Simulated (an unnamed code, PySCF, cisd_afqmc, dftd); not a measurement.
Species: C4H6, charge 0, singlet. C4H6 (cyclobutene, SMILES C1=CCC1).
B3LYP-D3(BJ)/def2-TZVP minimum from the unnamed code:
```xyz
10

C     -0.0017    -0.6657     0.8139
C     -0.0072     0.6693     0.8108
C      0.0071    -0.7863    -0.6967
C      0.0006     0.7832    -0.7003
H     -0.0030    -1.4081     1.6015
H     -0.0146     1.4154     1.5951
H     -0.8760    -1.2487    -1.1428
H      0.8987    -1.2414    -1.1331
H      0.8885     1.2436    -1.1388
H     -0.8862     1.2362    -1.1485
```
Charge 0, spin multiplicity 1.

Wanted: enthalpy of formation at 298 K (by atomisation, with rigid-rotor harmonic-oscillator terms from PySCF's Hessian at B3LYP-D3(BJ)/def2-TZVP and the atoms' measured values of the G2/97 table; no spin-orbit terms), in kcal/mol. Radicals and triplets start from unrestricted determinants; spin-orbit coupling is neglected. Correlated methods leave the cores frozen. Rows without X2C or -DK are non-relativistic. AFQMC is phaseless with a CISD trial state; ± is one standard error, without the phaseless bias. Outlying blocks are dropped, and bars are widened where a walk drifts. Over all cases where full CI ran beside it in this data, AFQMC minus full CI had a median of +0.1 mEh and passed +0.4 mEh in a tenth of the cases. CBS(X,Y): correlation extrapolated as X^-3, Hartree-Fock from the larger set (Q,5: extrapolated as (X+1)exp(-9√X)). A bracket is a step between two methods taken in the basis named. The functionals are non-relativistic, so their misses hold any scalar relativity. Double hybrids freeze cores in their MP2 part. '+ core + X2C': CCSD(T) terms for core correlation (cc-pwCVTZ) and scalar relativity (cc-pVTZ-DK). Where a partner has so few electrons that a lower coupled-cluster level is exact, that level stands in.

```tsv
level	program	enthalpy of formation at 298 K (kcal/mol)	difference against the last row
PBE-D4/def2-TZVPD	unnamed code + dftd4	12.5	-25.5
CAM-B3LYP-D3(BJ)/def2-TZVPD	unnamed code + dftd3	37.4	-0.6
wB97M-V/def2-TZVPD	unnamed code	37.8	-0.2
B2GP-PLYP-D4/def2-TZVPD	unnamed code + dftd4	51.6	13.6
B2GP-PLYP/def2-TZVPD	unnamed code	53.2	15.2
MP2/cc-pVTZ	unnamed code	48.2	10.2
MP2/cc-pVQZ	unnamed code	34.3	-3.7
CCSD/cc-pVDZ	unnamed code	120.9	82.9
CCSD/cc-pVTZ	unnamed code	78.4	40.4
CCSD/CBS(cc-pVTZ,cc-pVQZ)	unnamed code	57.8	19.8
CCSD(T)/CBS(cc-pVTZ,cc-pVQZ)	unnamed code	41.5	3.5
CCSDT(Q)/cc-pVDZ	unnamed code	109.5	71.5
AFQMC/CISD/cc-pVTZ	cisd_afqmc	63.6 ± 0.4	25.6
CCSD(T)/CBS(cc-pVQZ,cc-pV5Z) + [AFQMC/CISD - CCSD(T)]/cc-pVTZ + core + X2C	unnamed code + cisd_afqmc	38.4 ± 0.4	0.4
CCSD(T)/CBS(cc-pVQZ,cc-pV5Z) + [CCSDT(Q) - CCSD(T)]/cc-pVDZ + core + X2C	unnamed code	38.0	0.0
```
